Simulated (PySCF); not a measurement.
**What binds to ammonia, and how strongly**

Gas-phase complexes of ammonia, each in one structure from a short search with a few starts, optimised by PBE0-D3(BJ)/def2-SVPD or PBE0-D3(BJ)/def2-TZVPD; other ways of binding may lie lower. Energies in kcal/mol, wB97M-D3(BJ)/def2-TZVPD, counterpoise-corrected (PySCF): interaction is complex less parts frozen as they stand in it, binding adds what it costs to deform them. Contacts are written partner···ammonia; electrostatic, Pauli and orbital are terms of the uncorrected same energy, whose rest is dispersion or correlation.

2 other partners are left out, for which the search missed the form known or expected to bind best.

Frequency runs check only 4 of the 7 structures; an imaginary mode is left, so that the point isn't a minimum, in the complex with sulfur trioxide (97i cm⁻¹), the complex with ammonia (22i cm⁻¹).

(1) Order these partners of ammonia by binding energy, strongest first: phosphorus trifluoride, hydrogen bromide, ammonia, acetonitrile, formic acid, sulfur trioxide, acetylene.

Answers

(1) sulfur trioxide (-22.6), formic acid (-11.4), hydrogen bromide (-6.7), acetonitrile (-4.4), phosphorus trifluoride (-3.9), acetylene (-3.6), ammonia (-3.1).
```tsv
partner	contact	distance (Å)	binding	interaction	electrostatic	Pauli	orbital
sulfur trioxide	S···N	2.04	-22.6	-30.4	-87.4	132.4	-73.0
formic acid	H···N	1.69	-11.4	-12.9	-25.8	28.9	-14.7
hydrogen bromide	H···N	1.45	-6.7	-12.9	-37.8	67.4	-41.6
acetonitrile	H···N	2.56	-4.4	-4.5	-5.5	3.5	-1.4
phosphorus trifluoride	P···N	2.63	-3.9	-5.8	-21.2	26.6	-9.9
acetylene	H···N	2.22	-3.6	-3.7	-6.6	5.7	-2.4
ammonia	H···N	2.23	-3.1	-3.1	-5.7	5.0	-2.0
```

Timing: 11 timed runs behind this (inputs of 6 to 10 atoms) took 16 s to 10 min of wall time each (median 36 s), on one thread of various AMD EPYC, Arm Neoverse and Intel Xeon processors. The hosts were shared with other jobs.
